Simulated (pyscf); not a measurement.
HO–SiH₂–AsH–SiH₃ + hydrogen (H₂) → H₃Si–AsH–SiH₃ + water (H₂O), a four-centre exchange (singlet surface; O–Si, H–H broken, H–Si, H–O formed). Optimised with ωB97X-D3(BJ)/def2-SVP in PySCF. Energies in kcal/mol from the separated reactants.

GFN2-xTB: tblite. 

Task: In single points GFN2-xTB puts the saddle at 51.5 kcal/mol and the reaction energy at +18.2 kcal/mol. Should these be trusted to within a few kcal/mol? Compare with ωB97M-D3(BJ)/def2-TZVP.

Result: ωB97M-D3(BJ)/def2-TZVP gives ΔE‡ = 50.6 kcal/mol and ΔE = +15.8 kcal/mol. GFN2-xTB lies 1.0 kcal/mol over it in the barrier and 2.3 kcal/mol over it in the reaction energy, so on this step it holds to within 3.0 kcal/mol. ωB97M-D3(BJ)/def2-TZVP has limits of its own. HO–SiH₂–AsH–SiH₃ lies 16.7 kcal/mol over its isomer H₃Si–O–SiH₂–AsH₂ (electronic energy, ωB97M-D3(BJ)/def2-TZVP). One saddle was located; it need not be the lowest between these sides. In the def2 sets elements up to Kr have no core potential.
